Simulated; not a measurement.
`CC(C)C=O`, relaxed with RKS PBE-D4/def2-SVP in the Gaussian-basis code of the program from a rough embedded geometry. The force threshold is 0.03 eV/Å; the program also tests the step.

Charge 0, multiplicity 1.

Start:

```xyz
13

C     0.642   -0.070   -1.262
C    -0.264    0.339   -0.069
C     0.522    0.437    1.216
C    -1.345   -0.765    0.115
O    -2.520   -0.550    0.021
H     0.035   -0.160   -2.155
H     1.165   -1.025   -1.101
H     1.379    0.724   -1.459
H    -0.793    1.312   -0.277
H     1.231    1.262    1.095
H     1.036   -0.463    1.459
H    -0.136    0.746    2.090
H    -0.953   -1.787    0.326
```

| step | energy (eV) | largest force (eV/Å) | largest move (Å) |
| --- | --- | --- | --- |
| 1 | -6312.7004 | 1.514 | 0.000 |
| 2 | -6312.8372 | 0.794 | 0.063 |
| 3 | -6312.8487 | 0.643 | 0.035 |
| 4 | -6312.8580 | 0.353 | 0.044 |
| 5 | -6312.8649 | 0.093 | 0.031 |
| 6 | -6312.8656 | 0.020 | 0.016 |

End:

```xyz
13

C     0.618   -0.050   -1.268
C    -0.284    0.322   -0.080
C     0.520    0.473    1.222
C    -1.346   -0.750    0.107
O    -2.544   -0.585    0.023
H     0.044   -0.116   -2.214
H     1.117   -1.029   -1.103
H     1.413    0.711   -1.404
H    -0.831    1.263   -0.298
H     1.310    1.242    1.104
H     1.022   -0.479    1.496
H    -0.127    0.774    2.070
H    -0.911   -1.776    0.346
```

It took 4.8 s on 4 threads of an Intel Xeon 6975P-C on a shared host, with 0.15 GiB of host memory at the peak.
